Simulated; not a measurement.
Reaction (substitution at a C–Cl bond): `CC1(Cl)C=C1` + H–F → `CC1(F)C=C1` + HCl

Program: an electronic-structure code. Geometries: PBE0-D4/def2-TZVP. ΔE: electronic, gas phase. CCSD(T)/CBS is the MP2 limit (def2-TZVPP, def2-QZVPP) plus CCSD(T) − MP2 in def2-TZVPP, frozen cores. This one scheme is used for every species. Functionals use def2-TZVPP. B3LYP here is the variant with VWN-RPA as its local correlation; programs differ in this.

(1) Is it downhill or uphill in electronic energy at CCSD(T)/CBS, and by how much? (Estimate.)

(2) What do these levels give: PBE-D4, B97M-V, PBE0-D4, ωB97X-V, ωB97M-V, BLYP, PBE0, B3LYP, r2SCANh, RPA@PBE/def2-TZVPP, CCSD/def2-TZVPP, CCSD/CBS(def2)? (Best estimate.)

(3) What do rigid-rotor, harmonic-oscillator terms from PBE0-D4/def2-TZVP frequencies (298.15 K, 1 bar) make of the CCSD(T)/CBS value? (Estimate.)

Largest T1 diagnostic among the species: 0.011.

## Answers

(1) The program gave: Uphill: ΔE = +11.0 kJ/mol.

(2) Computed: PBE-D4 4.7, B97M-V -5.9, PBE0-D4 4.7, ωB97X-V -4.1, ωB97M-V -1.1, BLYP -7.1, PBE0 0.7, B3LYP -6.4, r2SCANh -0.8, RPA@PBE/def2-TZVPP 1.1, CCSD/def2-TZVPP 1.3, CCSD/CBS(def2) 7.2 kJ/mol.

(3) The calculation gave: ΔZPE = -3.2 kJ/mol, ΔH = +6.9 kJ/mol, ΔS = 1 J/(mol·K), ΔG = +6.5 kJ/mol.

The D4 term adds +7.6 kJ/mol with B3LYP and +4.0 kJ/mol with PBE0; it sums over pairs of atoms, weighted by their polarisabilities, and B3LYP, whose exchange is more repulsive, gets the larger term. In def2-TZVPP, CCSD(T) changes the Hartree–Fock value by +18.3 kJ/mol (the triples alone add +3.9 kJ/mol) and MP2 changes it by +31.2 kJ/mol. At CCSD(T), def2-SVP lies −20.6 kJ/mol from the extrapolated value and def2-TZVPP −5.8 kJ/mol.

Wall-clock times of runs on species here (2 to 10 atoms): CCSD(T)/def2-QZVPP single point (2 runs), 0.75 to 0.95 s each on 2 threads; CCSD(T)/def2-SVP single point (4 runs), 0.1 to 7 s each on 2 to 4 threads; PBE0-D4/def2-TZVP relaxation (4 runs), 0.65 to 30 s each on 2 to 4 threads; PBE0-D4/def2-TZVP vibrational analysis (4 runs), 1.2 s to 3.4 min each on 2 to 4 threads. They ran on Arm Neoverse V1 or virtual AMD Turin (where recorded). Some hosts were shared, and the program was a development build.
